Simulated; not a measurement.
Breaking the Cl1–O2 bond in ClO (multiplicity 2 held). Energies count from the point at 1.580 Å.


R- and RO- levels are restricted; in cc, def2 and unpolarised 6-31G sets they are followed outwards from rest. Unrestricted levels (U-) break spin symmetry where that is lower. Curves can end on different states.

Correlated levels freeze the cores.

Programs: an electronic-structure code with Gaussian orbitals.

Energies in kJ/mol.

| R (Å) | RO-HF/cc-pV(D+d)Z | U-HF/cc-pV(D+d)Z | U-MP2/cc-pV(D+d)Z | U-CCSD/cc-pV(D+d)Z | U-CCSD(T)/cc-pV(D+d)Z |
|---|---|---|---|---|---|
| 1.264 | 327 | 320 | 313 | 339 | 343 |
| 1.422 | 72 | 67 | 58 | 70 | 73 |
| 1.580 | 0 | 0 | 0 | 0 | 0 |
| 1.738 | 13 | 11 | 25 | 10 | 8 |
| 1.896 | 67 | 25 | 114 | 52 | 46 |
| 2.133 | 174 | 15 | 164 | 117 | 115 |
| 2.370 | 284 | 3 | 174 | 150 | 158 |
| 2.765 | 442 | -6 | 177 | 162 | 177 |
| 3.159 | 560 | -10 | 175 | 162 | 177 |
| 3.633 | 653 | -10 | 176 | 163 | 178 |
| 4.265 | 724 | -9 | 178 | 165 | 180 |
| 5.055 | 767 | -9 | 178 | 165 | 181 |
| 6.319 | 800 | -8 | 179 | 166 | 181 |

Doubts at one or more of the structures used: a restricted determinant that unrestricted orbitals would lower (RO-HF/cc-pV(D+d)Z); a spin-contaminated determinant (U-HF/cc-pV(D+d)Z, U-MP2/cc-pV(D+d)Z, U-CCSD/cc-pV(D+d)Z, U-CCSD(T)/cc-pV(D+d)Z); T1 above 0.05 (U-CCSD/cc-pV(D+d)Z, U-CCSD(T)/cc-pV(D+d)Z).
